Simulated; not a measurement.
Computed with BLYP/cc-pVTZ // B3LYP-D3(BJ)/def2-TZVP.

Input:
```yaml
crystal:
  periodic: [false, false, false]
  atoms:
    - { symbol: C, position_ang: [-0.005727, 0.000889, 0.235897] }
    - { symbol: O, position_ang: [1.173486, -0.18204, 0.35087] }
    - { symbol: H, position_ang: [-0.721542, -0.835998, 0.117238] }
    - { symbol: H, position_ang: [-0.446214, 1.01715, 0.241819] }
basis:
  gaussian: { orbitals: cc-pVTZ }
hamiltonian:
  xc: blyp
```

Output:

```
Functional definition: BLYP
451 factors; their error is unknown
mean field evaluation 1: about -3112.2799 eV, gradient 4.7e1 eV
mean field evaluation 2: about -3098.3949 eV, gradient 9.6e1 eV
mean field evaluation 4: about -3116.2945 eV, gradient 4.3e0 eV
mean field evaluation 8: about -3116.3355 eV, gradient 2.2e-2 eV
mean field -3116.32453585 eV, -114.5228143718 hartree, gradient 5.3e-5 eV, S^2 0.000000; 0 other end points of the search recorded, 0 dependent functions left out
reference -3116.32476812 eV, -114.5228229076 hartree; 8, 8 occupied and 80, 80 virtual orbitals, 451 factors
Total energy: -3116.32476812 eV, -114.5228229076 hartree
```
